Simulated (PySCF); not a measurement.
Predicted microwave data (CAM-B3LYP/def2-SVPD in PySCF (dipole) on a GFN2-xTB geometry, gas phase) for one isomer of C4H8O:

- Rotational constants: A = 9966, B = 4452, C = 3518 MHz
- Dipole components: |μa| = 0.55 D, |μb| = 1.22 D, |μc| = 0.87 D
- Inertial defect: -20.58 u·Å²
- κ: -0.71

Task: Which structure is it? (One computed conformer of each.)
A. `[CH2:1]=[C:2]([CH3:3])[O:4][CH3:5]` with C1–C2–O4–C5 0° (2-methoxypropene)
B. `[CH2:1]=[CH:2][O:3][CH2:4][CH3:5]` with C1–C2–O3–C4 0°, C2–O3–C4–C5 180°
C. `[OH:1][CH2:2][CH:3]1[CH2:4][CH2:5]1` with H–O1–C2–C3 -54°, O1–C2–C3–C4 85° (cyclopropylmethanol)
D. `[CH2:1]=[CH:2][CH2:3][O:4][CH3:5]` with C1–C2–C3–O4 -130°, C2–C3–O4–C5 69° (allyl methyl ether)
E. `[OH:1][CH:2]1[CH2:3][CH2:4][CH2:5]1` with H–O1–C2–C3 68°, O1–C2–C3–C4 128°, C2–C3–C4–C5 -12°, C3–C4–C5–C2 12°, O1–C2–C5–C4 -132°

Result: E. It is OC1CCC1, an asymmetric top. The candidates at the same level (rigid rotor, commonest isotopes):

| SMILES | A (MHz) | B (MHz) | C (MHz) | μa (D) | μb (D) | μc (D) | Δ (u·Å²) | point group | rotor |
| --- | --- | --- | --- | --- | --- | --- | --- | --- | --- |
| OCC1CC1 | 12715 | 3220 | 2888 | 1.77 | 0.44 | 0.45 | -21.71 | C1 | near-prolate asymmetric top |
| C=COCC | 16875 | 2790 | 2468 | 0.55 | 0.88 | 0.00 | -6.34 | Cs | near-prolate asymmetric top |
| C=C(C)OC | 9136 | 4081 | 2924 | 0.49 | 0.35 | 0.00 | -6.32 | Cs | asymmetric top |
| C=CCOC | 11057 | 3100 | 2730 | 0.85 | 0.86 | 0.55 | -23.59 | C1 | near-prolate asymmetric top |
| OC1CCC1 | 9966 | 4452 | 3518 | 0.55 | 1.22 | 0.87 | -20.58 | – | asymmetric top |

`OCC1CC1` has B 28 % too low; `C=COCC` has A 69 % too high; `C=C(C)OC` has C 17 % too low; `C=CCOC` has B 30 % too low. No structure here is proved a minimum.

Timing: 5 timed runs behind this (TDDFT CAM-B3LYP/def2-SVPD; inputs of 13 atoms) took 14 to 22 s of wall time each (median 18 s), on one thread of Arm Neoverse V1 (where recorded). Some hosts were shared with other jobs, which can slow a run.
